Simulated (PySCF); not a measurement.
# C2H⁺ (ethynyl cation, closed-shell singlet): properties at several levels of theory

**Molecular properties.** Highest occupied level: -19.52 eV (CAM-B3LYP/def2-TZVPD, PySCF) [1]. Highest occupied level: -21.10 eV (HF/def2-TZVPD, PySCF) [2]. Highest occupied level: -19.27 eV (M06-2X/def2-TZVPD, PySCF) [2]. Highest occupied level: -20.57 eV (ωB97X/def2-TZVPD, PySCF) [1]. Mean static polarisability: 27.9 bohr³ (CAM-B3LYP/def2-TZVPD, PySCF) [1]. Mean static polarisability: 27.7 bohr³ (M06-2X/def2-TZVPD, PySCF) [2]. Mean static polarisability: 29.7 bohr³ (ωB97X/def2-TZVPD, PySCF) [1]. Orbital gap: 5.16 eV (CAM-B3LYP/def2-TZVPD, PySCF) [1]. Orbital gap: 10.46 eV (HF/def2-TZVPD, PySCF) [2]. Orbital gap: 4.91 eV (M06-2X/def2-TZVPD, PySCF) [2]. Orbital gap: 7.55 eV (ωB97X/def2-TZVPD, PySCF) [1].

[1] gas phase, geometry B3LYP-D3(BJ)/def2-TZVPD. [2] gas phase, geometry PBE0-D3(BJ)/def2-TZVPD.

All rows are for the cation (charge +1) in a bent singlet state, which is an excited state: the ground state of C2H⁺ is a triplet. The HF solution is unstable, as a negative component of its polarisability shows, so its orbital levels and gap are not those of a stable state.

Levels differ between rows, so values are not all on one footing.
